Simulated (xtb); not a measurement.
C₃H₆O, charge +2, singlet, at a GFN2-xTB geometry of the parent state (a state made from the parent by changing its charge); GFN2-xTB in xtb.

Here is a job for xtb.
```
$ xtb mol.xyz --gfn 2 --chrg 2 --uhf 0 --json

# file mol.xyz
10

O     -0.00202356     0.00502782     1.40163302
C     -0.00028613     0.00071094     0.19819253
C     -0.00598572     1.26596943    -0.62421820
C      0.00777494    -1.27041500    -0.61510003
H      0.00018810     2.13672408     0.02569315
H     -0.00028442    -2.13648476     0.04102096
H     -0.89240581     1.29081337    -1.25420279
H      0.86770223     1.28962202    -1.27163889
H      0.89601009    -1.29976872    -1.24232811
H     -0.86404026    -1.29872071    -1.26485435
```

Output, abridged:

```
   ID    Z sym.   atoms
    1    8 O      1
    2    6 C      2-4
    3    1 H      5-10

           -------------------------------------------------
          |                Calculation Setup                |
           -------------------------------------------------

           -------------------------------------------------
          |                 G F N 2 - x T B                 |
           -------------------------------------------------

          ...................................................
          :                      SETUP                      :
          :.................................................:
          :  # basis functions                  22          :
          :  # atomic orbitals                  22          :
          :  # shells                           14          :
          :  # electrons                        22          :
          :  max. iterations                   250          :
          :  Hamiltonian                  GFN2-xTB          :
          :  restarted?                      false          :
          :  GBSA solvation                  false          :
          :  PC potential                    false          :
          :  electronic temp.          300.0000000     K    :
          :  accuracy                    1.0000000          :
          :  -> integral cutoff          0.2500000E+02      :
          :  -> integral neglect         0.1000000E-07      :
          :  -> SCF convergence          0.1000000E-05 Eh   :
          :  -> wf. convergence          0.1000000E-03 e    :
          :  Broyden damping             0.4000000          :
          :  net charge                          2          :
          :  unpaired electrons                  0          :
          ...................................................

 iter      E             dE          RMSdq      gap      omega  full diag
   1    -12.2228392 -0.122228E+02  0.566E+00    1.55       0.0  T
   2    -12.1166324  0.106207E+00  0.622E+00    0.29       1.0  T
   3    -12.3600831 -0.243451E+00  0.296E+00    0.59       1.0  T
   4    -12.3547399  0.534319E-02  0.174E+00    0.50       1.0  T
   5    -12.3658747 -0.111348E-01  0.993E-01    0.37       1.0  T
   6    -12.3704857 -0.461104E-02  0.416E-01    0.36       1.0  T
   7    -12.3706050 -0.119247E-03  0.278E-01    0.37       1.0  T
   8    -12.3709997 -0.394762E-03  0.118E-01    0.35       1.0  T
   9    -12.3710489 -0.491633E-04  0.362E-02    0.35       1.0  T
[...]
         :: total energy             -12.198291034898 Eh    ::
[...]
     6   1 H        0.925     0.305     0.694     1.302
     7   1 H        0.925     0.266     0.817     1.413
     8   1 H        0.925     0.265     0.820     1.416
     9   1 H        0.925     0.266     0.817     1.413
    10   1 H        0.925     0.265     0.820     1.416

 Mol. C6AA /au·bohr⁶  :        524.173967
 Mol. C8AA /au·bohr⁸  :      12087.772976
 Mol. α(0) /au        :         34.125298

Wiberg/Mayer (AO) data.
largest (>0.10) Wiberg bond orders for each atom

 ---------------------------------------------------------------------------
     #   Z sym  total        # sym  WBO       # sym  WBO       # sym  WBO
 ---------------------------------------------------------------------------
     1   8 O    2.731 --     2 C    2.072     3 C    0.204     4 C    0.204
     2   6 C    3.887 --     1 O    2.072     4 C    0.833     3 C    0.833
     3   6 C    3.706 --     8 H    0.867     7 H    0.865     2 C    0.833
                             5 H    0.790     1 O    0.204     4 C    0.121
     4   6 C    3.706 --    10 H    0.867     9 H    0.865     2 C    0.833
                             6 H    0.790     1 O    0.204     3 C    0.121
     5   1 H    0.906 --     3 C    0.790
     6   1 H    0.906 --     4 C    0.790
     7   1 H    0.929 --     3 C    0.865
     8   1 H    0.929 --     3 C    0.867
     9   1 H    0.929 --     4 C    0.865
    10   1 H    0.929 --     4 C    0.867
 ---------------------------------------------------------------------------

Topologies differ in total number of bonds
Writing topology from bond orders to xtbtopo.mol

molecular dipole:
                 x           y           z       tot (Debye)
 q only:        0.002      -0.006      -1.673
   full:        0.002      -0.006      -1.653       4.203
molecular quadrupole (traceless):
                xx          xy          yy          xz          yz          zz
 q only:       -8.164      -0.109      10.216      -0.008      -0.044      -2.052
  q+dip:       -7.482      -0.113      10.433      -0.006      -0.048      -2.950
   full:       -7.381      -0.116      11.257      -0.005      -0.054      -3.877

           -------------------------------------------------
          | TOTAL ENERGY              -12.198291034898 Eh   |
          | GRADIENT NORM               0.149034070133 Eh/α |
          | HOMO-LUMO GAP               0.354043824196 eV   |
           -------------------------------------------------

normal termination of xtb
```
